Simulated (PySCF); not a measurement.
## Dipole moment and polarisability of trifluoroacetaldehyde

Trifluoroacetaldehyde, C₂HF₃O.
Structure used (GFN2-xTB, normal-mode sample at 300 K), in Å, numbered top down from 1:
```xyz
7
C2HF3O angstrom
O      1.6863   -0.5851    0.4329
C      0.8914    0.1697   -0.0333
C     -0.6310   -0.0728    0.0574
F     -1.2432    0.9987    0.5433
F     -1.1477   -0.4107   -1.1347
F     -0.7093   -1.1055    0.8636
H      1.2551    1.1659   -0.4513
```

Level: PBE0/def2-SVPD (PySCF), static field, nuclei fixed, core orbitals frozen in the response. The polarisability tensor in these axes (au):

```
x   33.74 -1.71  1.63
y   -1.71 31.56 -2.59
z    1.63 -2.59 27.63
```

Task: What are the eigenvalues, a third of the trace, and Δα (Δα² = ½Σ(αi − αj)² over the three pairs)?

Result: Principal values 26.27, 31.03 and 35.62 au; mean 30.98 au = 4.59 Å³ = 5.11 × 10⁻⁴⁰ C²·m²/J; Δα = 8.10 au (26 % of the mean).

Task: What is the dipole moment, and where does it point?

Result: (-0.15, 1.64, -0.79) D, 1.83 D in size, pointing from the negative to the positive side. Measured along this direction, the outermost atoms are F6 at the negative end and H7 at the positive end.

Task: Traceless (Buckingham) quadrupole moment about the centre of nuclear charge: eigenvalues?

Result: -6.33, 1.53, 4.80 D·Å. The values depend on the origin, since the dipole doesn't vanish. The electronic extent ⟨r²⟩ about the same centre is 451 bohr², a root-mean-square distance of 1.62 Å for the 48 electrons.

Task: Estimate the molar refractivity from the static electronic polarisability.

Result: Lorentz–Lorenz: R = (4π/3)N_A α = 2.5225 cm³/(mol·Å³) × 4.59 Å³ = 11.6 cm³/mol, in the limit of long wavelengths.

Task: Find the Langevin capture rate constant for H3O+ (19.018 u) meeting this molecule (97.998 u), k = 2.342 × 10⁻⁹ cm³/s × √(α in Å³ / reduced mass in u).

Result: The reduced mass is 15.93 u, so k = 1.26 × 10⁻⁹ cm³/s. The formula leaves out the permanent dipole, which adds to the capture rate.

Task: Form Σ f/ω² (atomic units) for the 5 lowest TDDFT singlets, given as eV and f, and set it beside the mean polarisability, which is this sum over all singlets: 4.07, 0.0001; 8.20, 0.0325; 8.31, 0.0027; 8.94, 0.0105; 9.01, 0.0094.

Result: They add up to 0.57 au, 1.9 % of the 30.98 au; the largest single term is 0.36 au, from the state at 8.20 eV. Terms in order: 0.00, 0.36, 0.03, 0.10, 0.09 au. Higher excitations give the rest. The strengths listed sum to 0.055.

The geometry is no minimum: it is one classical normal-mode sample at 300 K about the GFN2-xTB minimum, 0.20 eV above it at that level.

Timing: the TDDFT PBE0/def2-SVPD run behind this (7 atoms in its input) took 8.7 s on one thread (processor not recorded).
